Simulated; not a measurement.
I need a saddle search for pyramidal inversion of H₅OPSi, SMILES O[SiH2]P. Use the DFT code, driven from Python. Level of theory (for the species named): B3LYP, def2-SVP basis, multiplicity 1, D3BJ dispersion.

`h5opsi.xyz`
```text
8

O    -1.43680    1.09510   -0.26040
Si   -0.62380   -0.24080    0.28170
P     1.52050    0.16920   -0.04130
H    -1.06080    1.94760    0.00840
H    -0.88240   -0.41620    1.72730
H    -1.02880   -1.43510   -0.49130
H     1.51850    0.01700   -1.44700
H     1.99360   -1.13680    0.22250
```

`h5opsi.py`
```python
'''Inversion barrier of H5OPSi: minimum and transition state.'''

from dataclasses import dataclass
import itertools

import dft as az
from ase.data import atomic_numbers, covalent_radii
import numpy as np


@dataclass
class RunConfig:
    basis: str = 'def2-SVP'
    xc: str = 'b3lyp'
    vdw: str = 'd3bj'


cfg = RunConfig()

h5opsi = az.Crystal.molecule_from_extxyz('h5opsi.xyz')

setup = (
    h5opsi.calculation()
    .basis(gaussian=cfg.basis)
    .functional(cfg.xc, dispersion=cfg.vdw)
)
symbols = [site.symbol for site in h5opsi.cartesian_sites]
start = np.array([site.position_ang for site in h5opsi.cartesian_sites], dtype=float)
data = setup.relax(force_tolerance=0.005).run(threads=1).report
end = np.array(data['positions_ang'])

# start with the apex atom pushed most of the way into the plane of its neighbours
a, b, d = end[[1, 6, 7]]
normal = np.cross(b - a, d - a)
normal /= np.linalg.norm(normal)
flat = end.copy()
flat[2] -= 0.8 * ((end[2] - a) @ normal) * normal
guess = np.zeros_like(flat)
guess[2] = normal
near = az.Crystal.molecule()
for symbol, place in zip(symbols, flat):
    near = near.atom(symbol, place.tolist())
search = (
    near.calculation()
    .basis(gaussian=cfg.basis)
    .functional(cfg.xc, dispersion=cfg.vdw)
    .saddle(mode_guess=guess.tolist(), force_tolerance=0.01, max_steps=40)
)
steps = []
top = search.session().plan().execute(on_event=lambda e: steps.append(e['data']) if e['event'] == 'saddle_step' else None).report
for s in steps:
    print(f'step {s["step"]:2d}  E = {s["lagrangian_ev"]:.5f} eV  force {s["allowed_force_max_ev_ang"]:.4f} eV/A  curvature {s["curvature_ev_ang2"]:.3f} eV/A^2')
print(f'minimum {data["free_energy_ev"]:.5f} eV, saddle {top["free_energy_ev"]:.5f} eV')
print(f'electronic barrier {(top["free_energy_ev"] - data["free_energy_ev"]):.2f} eV')
saddle = np.array(top['positions_ang'])
# pairs closer than 1.2 times the sum of covalent radii, before or after
radius = [covalent_radii[atomic_numbers[s]] for s in symbols]
span = lambda where, i, j: np.linalg.norm(where[i] - where[j])
bonded = [(i, j) for i, j in itertools.combinations(range(len(symbols)), 2) if min(span(end, i, j), span(saddle, i, j)) < 1.2 * (radius[i] + radius[j])]
print('pair        before    after (A)')
for i, j in bonded:
    print(f'{symbols[i]}{i}-{symbols[j]}{j}'.ljust(10), f'{span(end, i, j):8.4f} {span(saddle, i, j):8.4f}')
```

```console
$ python h5opsi.py
step  1  E = -19286.54416 eV  force 10.5440 eV/A  curvature -34.750 eV/A^2
step  2  E = -19288.27380 eV  force 4.6917 eV/A  curvature -20.696 eV/A^2
step  3  E = -19288.98542 eV  force 1.7297 eV/A  curvature -12.220 eV/A^2
step  4  E = -19289.18891 eV  force 0.4376 eV/A  curvature -7.076 eV/A^2
step  5  E = -19289.21687 eV  force 0.1718 eV/A  curvature -7.515 eV/A^2
step  6  E = -19289.23147 eV  force 0.2258 eV/A  curvature -7.538 eV/A^2
step  7  E = -19289.25361 eV  force 0.2925 eV/A  curvature -7.383 eV/A^2
step  8  E = -19289.25946 eV  force 0.4125 eV/A  curvature -7.176 eV/A^2
step  9  E = -19289.26902 eV  force 0.3391 eV/A  curvature -7.439 eV/A^2
step 10  E = -19289.26818 eV  force 0.4369 eV/A  curvature -7.425 eV/A^2
step 11  E = -19289.27237 eV  force 0.0472 eV/A  curvature -7.481 eV/A^2
step 12  E = -19289.27279 eV  force 0.0395 eV/A  curvature -7.501 eV/A^2
step 13  E = -19289.27385 eV  force 0.0339 eV/A  curvature -7.543 eV/A^2
step 14  E = -19289.27424 eV  force 0.0222 eV/A  curvature -7.575 eV/A^2
step 15  E = -19289.27466 eV  force 0.0279 eV/A  curvature -7.643 eV/A^2
step 16  E = -19289.27485 eV  force 0.0117 eV/A  curvature -7.613 eV/A^2
step 17  E = -19289.27489 eV  force 0.0227 eV/A  curvature -7.631 eV/A^2
step 18  E = -19289.27491 eV  force 0.0051 eV/A  curvature -7.612 eV/A^2
step 19  E = -19289.27492 eV  force 0.0007 eV/A  curvature -7.608 eV/A^2
minimum -19290.19048 eV, saddle -19289.27515 eV
electronic barrier 0.92 eV
pair        before    after (A)
O0-Si1       1.6701   1.6676
O0-H3        0.9647   0.9659
Si1-P2       2.2797   2.1886
Si1-H4       1.4958   1.4911
Si1-H5       1.4853   1.4812
P2-H6        1.4287   1.4003
P2-H7        1.4305   1.3998
```

Total energies depend on the basis set; only differences at equal settings carry meaning. The energies are electronic: no zero-point or thermal terms, and the basis set is short of its limit. No separate frequency run checks the order of the saddle point. b3lyp holds the VWN-RPA fit, as in Gaussian; the form of ORCA and Turbomole is b3lyp5. Run time: 4 min on 1 thread of Arm Neoverse V1 (shared host), peak memory 0.23 GiB.
